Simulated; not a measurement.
Rock-salt SrTe, treated with rVV10 (plane waves, PAW).

Settings: plane-wave cutoff 500 eV, 8×8×8 k mesh, gaussian smearing 0.02 eV, scalar-relativistic PAW data made under PBE.

Cell (relaxed at this level):

```cif
data_Sr4Te4
_chemical_formula_sum 'Sr4 Te4'
_space_group_name_H-M_alt 'Fm-3m'
_space_group_IT_number 225
_space_group_name_Hall '-F 4 2 3'
_cell_length_a 6.71056
_cell_length_b 6.71056
_cell_length_c 6.71056
_cell_angle_alpha 90.000
_cell_angle_beta 90.000
_cell_angle_gamma 90.000
loop_
_atom_site_label
_atom_site_type_symbol
_atom_site_symmetry_multiplicity
_atom_site_Wyckoff_symbol
_atom_site_fract_x
_atom_site_fract_y
_atom_site_fract_z
_atom_site_occupancy
Sr1 Sr 4 a 0.00000 0.00000 0.00000 1
Te1 Te 4 b 0.50000 0.50000 0.50000 1
```
(The calculation used a cell of 2 atoms; values per cell refer to that cell.)

Problem. Give the computed band gap.

Solution. 
* **band gap**: 1.69 eV (on the SCF k mesh)

Spin–orbit coupling is not included; with these elements it can move the gap by several tenths of an eV or more.

Static lattice: no zero-point or thermal effects.

Computing time: about 19 core-seconds (a rough figure).

The program is a first-principles code.
